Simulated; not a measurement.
# BH3OSi: composite energy at a relaxed geometry from a Python script

Wanted for BH3OSi: a composite energy at a relaxed geometry. SMILES: B1O[SiH2]1.

Computed with an electronic-structure code through its Python package. The levels of theory stand in the script.

**1. Starting point**

Bond lengths: B1–O2 1.405 Å, B1–Si3 1.956 Å, O2–Si3 1.673 Å, B1–H4 1.157 Å, Si3–H5 1.494 Å, Si3–H6 1.485 Å. Angles: B1–O2–Si3 78.4°, O2–B1–Si3 56.9°, O2–B1–H4 151.1°, Si3–B1–H4 131.5°, B1–Si3–O2 44.7°, B1–Si3–H5 117.1°, B1–Si3–H6 120.0°, O2–Si3–H5 109.5°, O2–Si3–H6 109.6°, H5–Si3–H6 122.9°.

No structure file is read: the coordinates are typed or built in the script.

**2. The code**

bh3osi.py reads:

```python
# -*- coding: utf-8 -*-
'''A composite energy for BH3OSi: DFT geometry, MP2 basis limit, coupled-cluster correction.'''

import itertools

import dft as az
from ase.data import atomic_numbers, covalent_radii
import numpy as np

GEOMETRY = '''
B    -0.82980   -0.70840   -0.55660
O     0.36680   -1.14090    0.03980
Si    0.49800    0.52100    0.18570
H    -1.98510   -0.65960   -0.59040
H     1.55570    1.02150   -0.74370
H     0.43650    0.90230    1.61910
'''

geometry = az.Crystal.molecule()
for line in GEOMETRY.strip().splitlines():
    symbol, *xyz = line.split()
    geometry = geometry.atom(symbol, [float(v) for v in xyz])

model = geometry.calculation()
model = model.basis(gaussian='def2-SVP')
model = model.functional('b3lyp')
symbols = [site.symbol for site in geometry.cartesian_sites]
start = np.array([site.position_ang for site in geometry.cartesian_sites], dtype=float)
rep = model.relax(force_tolerance=0.01).run(threads=1).report
end = np.array(rep['positions_ang'])
# pairs closer than 1.2 times the sum of covalent radii, before or after
radius = [covalent_radii[atomic_numbers[s]] for s in symbols]
span = lambda where, i, j: np.linalg.norm(where[i] - where[j])
bonded = [(i, j) for i, j in itertools.combinations(range(len(symbols)), 2) if min(span(start, i, j), span(end, i, j)) < 1.2 * (radius[i] + radius[j])]
print('pair        before    after (A)')
for i, j in bonded:
    print(f'{symbols[i]}{i}-{symbols[j]}{j}'.ljust(10), f'{span(start, i, j):8.4f} {span(end, i, j):8.4f}')

minimum = az.Crystal.molecule()
for symbol, place in zip(symbols, end):
    minimum = minimum.atom(symbol, place.tolist())
at_minimum = minimum.calculation()
# MP2 extrapolated to the basis limit, plus the small-basis difference CCSD(T) - MP2
level = lambda method, basis: at_minimum.basis(gaussian=basis).correlation(method).run(threads=1).report
small, large, cluster = level('mp2', 'cc-pVDZ'), level('mp2', 'cc-pVTZ'), level('ccsd_t', 'cc-pVDZ')
corr = lambda each: (each['free_energy_ev'] - each['reference_energy_ev']) / 27.211386246
mp2_limit = (27 * corr(large) - 8 * corr(small)) / 19
pieces = {'HF / cc-pVTZ': large['reference_energy_ev'] / 27.211386246, 'MP2 correlation, DZ-TZ limit': mp2_limit, 'CCSD(T) - MP2 / cc-pVDZ': corr(cluster) - corr(small)}
for name, value in pieces.items():
    print(f'{name:32s} {value:14.6f} Ha')
print(f'{"sum":32s} {sum(pieces.values()):14.6f} Ha')
print('T1 diagnostic', round(cluster['correlation']['coupled_cluster']['t1_diagnostic'], 4))
```

**3. The calls as engine input**

The package turns the script's settings into the engine's input (first run):

```yaml
crystal:
  periodic: [false, false, false]
  atoms:
    - { symbol: B, position_ang: [-0.8298, -0.7084, -0.5566] }
    - { symbol: O, position_ang: [0.3668, -1.1409, 0.0398] }
    - { symbol: Si, position_ang: [0.498, 0.521, 0.1857] }
    - { symbol: H, position_ang: [-1.9851, -0.6596, -0.5904] }
    - { symbol: H, position_ang: [1.5557, 1.0215, -0.7437] }
    - { symbol: H, position_ang: [0.4365, 0.9023, 1.6191] }
basis:
  gaussian:
    orbitals: def2-SVP
hamiltonian:
  xc: b3lyp
relax:
  f_tol: 0.01
```

**4. Running it**

Started as:

```bash
$ python bh3osi.py
```

Log:

```text
pair        before    after (A)
B0-O1        1.4052   1.3286
B0-Si2       1.9559   1.9235
B0-H3        1.1568   1.2004
O1-Si2       1.6734   1.8059
Si2-H4       1.4943   1.4867
Si2-H5       1.4845   1.4867
HF / cc-pVTZ                        -390.278557 Ha
MP2 correlation, DZ-TZ limit          -0.492323 Ha
CCSD(T) - MP2 / cc-pVDZ               -0.042284 Ha
sum                                 -390.813165 Ha
T1 diagnostic 0.0192
```

Wall time 16 s (1 thread of Arm Neoverse V2, shared host); peak memory 0.26 GiB.

**5. How the relaxation of run 0 went**

The steps of the relaxation:

| step | E - E(step 1) (eV) | largest force component (eV/Å) |
| --- | --- | --- |
| 1 | 0.0000 | 3.0863 |
| 2 | -0.7746 | 1.6691 |
| 3 | -1.0514 | 0.9003 |
| 4 | -1.0436 | 0.5857 |
| 5 | -1.0932 | 0.1701 |
| 6 | -1.0951 | 0.0677 |
| 7 | -1.0955 | 0.0519 |
| 8 | -1.0954 | 0.1218 |
| 9 | -1.0956 | 0.0057 |

Step 1 is the start. Steps 4, 8 were tried and not accepted.

Before: Bond lengths: B1–O2 1.405 Å, B1–Si3 1.956 Å, O2–Si3 1.673 Å, B1–H4 1.157 Å, Si3–H5 1.494 Å, Si3–H6 1.485 Å. Angles: B1–O2–Si3 78.4°, O2–B1–Si3 56.9°, O2–B1–H4 151.1°, Si3–B1–H4 131.5°, B1–Si3–O2 44.7°, B1–Si3–H5 117.1°, B1–Si3–H6 120.0°, O2–Si3–H5 109.5°, O2–Si3–H6 109.6°, H5–Si3–H6 122.9°.

After: Bond lengths: B1–O2 1.329 Å, B1–Si3 1.924 Å, O2–Si3 1.806 Å, B1–H4 1.200 Å, Si3–H5 1.487 Å, Si3–H6 1.487 Å. Angles: B1–O2–Si3 74.0°, O2–B1–Si3 64.5°, O2–B1–H4 132.9°, Si3–B1–H4 162.7°, B1–Si3–O2 41.6°, B1–Si3–H5 124.0°, B1–Si3–H6 123.8°, O2–Si3–H5 109.9°, O2–Si3–H6 109.9°, H5–Si3–H6 110.5°.

Run 0 is this relaxation; the runs after it count from 1.

**6. The engine's runs**

One row for each of the 3 runs:

| run | basis | method | energy (eV) | iterations in all | CPU time (s) |
| --- | --- | --- | --- | --- | --- |
| 1 | cc-pVDZ | mp2 | -10628.5249 | 12 | 0.35 |
| 2 | cc-pVTZ | mp2 | -10632.3961 | 11 | 1.3 |
| 3 | cc-pVDZ | ccsd_t | -10629.6755 | 18 | 1 |

**7. Results**

```
        quantity           value
   T1 diagnostic          0.0192
composite energy  -390.813165 Ha
   runs compared               3
```

In words: All 3 runs converged, in 11 to 18 cycles. A T1 diagnostic under about 0.02 supports a single-reference treatment, as here. Run 0: After 6 moves the largest shift is 0.385 Å, of atom 4 (H). What to keep in mind:
- The sum leaves out core correlation, relativity, the Hartree-Fock basis error and zero-point energy; a DZ-TZ extrapolation is rough.
- b3lyp holds the VWN-RPA fit, as in Gaussian; the form of ORCA and Turbomole is b3lyp5.
- Inner cores stay frozen, so this is valence correlation.
- For Al to Cl the sets with a tight d function, cc-pV(X+d)Z, are usual.
- An extrapolation from small basis sets is rough.
